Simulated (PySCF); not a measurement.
Deprotonation sites of 1,1,1-trifluoropropane

Molecule: 1,1,1-trifluoropropane, `CCC(F)(F)F` (C3H5F3). Optimised structure (Å), atoms numbered from 1:
```
C    -1.2913    0.1331    0.3752
C     0.0036   -0.6156    0.1097
C     1.2029    0.2879   -0.0140
F     1.0664    1.1772   -1.0100
F     2.3187   -0.4125   -0.2621
F     1.4210    0.9902    1.1082
H    -1.2403    0.6983    1.3169
H    -1.5174    0.8408   -0.4350
H    -2.1294   -0.5737    0.4503
H     0.2277   -1.3275    0.9189
H    -0.0532   -1.1946   -0.8248
```

Level of theory: ωB97X-D3(BJ)/ma-def2-TZVP single points in PySCF, grid level 2; every species was optimised with PBE0-D3(BJ)/ma-def2-SVP. ωB97X-D3(BJ) is ωB97X-V with D3(BJ) in place of VV10. Zero-point and thermal terms (298.15 K, 1 bar) come from unscaled PBE0-D3(BJ)/ma-def2-SVP harmonic frequencies, with soft modes damped to free rotors in the entropy.

```csv
site,product,ΔH(acid) / kJ/mol,ΔG(acid) / kJ/mol
C1 (methyl carbon),[CH2-]CC(F)(F)F,1704,1671
```

ΔH and ΔG refer to AH → A⁻ + H⁺ in the gas phase. Sites whose products fell apart, merged with another or lost in a GFN2-xTB screen aren't listed.

In 1,4-dioxane the product from C1 is solvated 127 kJ/mol more strongly than the parent (electrostatics only).

In acetonitrile the product from C1 is solvated 237 kJ/mol more strongly than the parent (electrostatics only).

Vertical detachment energies of the anions: `[CH2-]CC(F)(F)F` 0.84 eV.

Measured values (NIST Chemistry WebBook, evaluated or the median of agreeing entries): deprotonation enthalpy (ΔH) 1693 kJ/mol (computed 1704, difference 12); gas-phase acidity (ΔG) 1667 kJ/mol (computed 1671, difference 4).

Caveats: C2 is not listed: the run failed or kept an imaginary mode, or the ion rearranged or equalled another.

Run with `OMP_NUM_THREADS=1 python redox_run.py task.json out` on 1 thread of Arm Neoverse V1, a shared host. Structures, frequencies and single points: 11 min of wall time.

Differences come from unrounded values, so a last digit can differ from that of the printed terms.
